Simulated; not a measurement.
Harmonic frequencies (cm⁻¹) at PBE0-D4/def2-TZVPD from the program: 196, 196, 300, 300, 300, 615, 784, 784, 784.

(1) Which molecule is it?
A. `[F][Al-]([F])([F])[F]`
B. `F[B+]F`
C. `[O-][SiH3]`
D. `F[C-](F)F`

Answers

(1) A.

Wall times of runs on species here (3 to 5 atoms): PBE0-D4/def2-TZVP relaxation, 6 s; PBE0-D4/def2-TZVPD vibrational analysis (3 runs), 35 to 48 s each. They ran on 2 threads (processor not recorded). The program was a development build.
